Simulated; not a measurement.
Born–Oppenheimer molecular dynamics of C3H6FN (11 atoms, charge 0, multiplicity 1). It starts at the highest image of a converged band. Of that band: Neighbouring images differ by up to 2.6 eV, so the band resolves the path poorly. A vibrational analysis at the climbing image gives one clearly imaginary mode, 2061i cm⁻¹: a first-order saddle point.

The calculation used RKS B3LYP-D4/6-31G.

```
ensemble                      : NVE (velocity Verlet)
time step                     : 0.5 fs
steps asked                   : 200
starting velocities drawn for : 300 K
seed                          : 3356
```

First frame:

```xyz
11
Properties=species:S:1:pos:R:3
C -0.515 0.635 1.194
C -0.010 0.711 -0.254
C 0.761 -0.383 -0.763
N -0.029 -1.356 -1.176
F 2.127 -0.459 -0.951
H -1.379 1.296 1.320
H 0.247 0.946 1.924
H -0.834 -0.380 1.459
H -0.900 -0.442 -0.913
H 0.331 1.707 -0.539
H 0.267 -2.333 -1.280
```

Question: What does the run give?

Answer: All steps were run.

```
steps done                                               : 200
time covered                                             : 100 fs
mean temperature over the second half                    : 1491 K
spread of the potential energy over the second half      : 33.6 meV per atom
mean potential energy of the second half above the start : -126.1 meV per atom
```

The conserved energy stayed within 1.1 meV per atom of its start (net change 0.24 meV per atom), so the integration is sound. The kinetic energy rose, since the run started high on the potential surface and went downhill. A run of 0.1 ps of so small a system gives no equilibrium averages. The orbitals stay closed-shell, which can raise the energy where a bond breaks towards radicals; this wasn't checked here. Limits of this set-up: no polarisation functions.

Question: What happens to the structure?

Answer: Between its relaxed ends the band would form N4–H9 and break C2–H9. These pairs go: N4–H9 1.29 → 2.25 Å, C2–H9 1.60 → 1.26 Å. In the last frame they stand as before the step (other bonds may differ from the relaxed reactants and products). These pairs come and go: their bonding changes 9 times, last at 66 of 100 fs, so the outcome isn't settled. It ends as one piece, C3H6FN. Pairs count as bonded within 1.25 times the sum of covalent radii (0.12 Å more for H–H). The details hang on the random start.

Question: How do temperature and energy run in time?

Answer: 
```csv
time (fs),T (K),potential energy less start (eV),conserved less start (meV/atom)
0,300,0.000,0.00
8,1068,-0.890,0.23
16,1263,-1.119,0.15
24,1851,-1.806,-0.16
32,1715,-1.652,-0.49
40,1386,-1.263,0.11
48,1504,-1.412,-0.99
56,1910,-1.879,-0.47
64,1536,-1.437,0.03
72,1371,-1.252,-0.52
80,1577,-1.493,-0.69
88,1561,-1.466,0.05
96,1182,-1.030,-0.33
```

The run took 6.9 min on 1 thread of Arm Neoverse V2, on a shared host, peak memory 0.12 GiB.
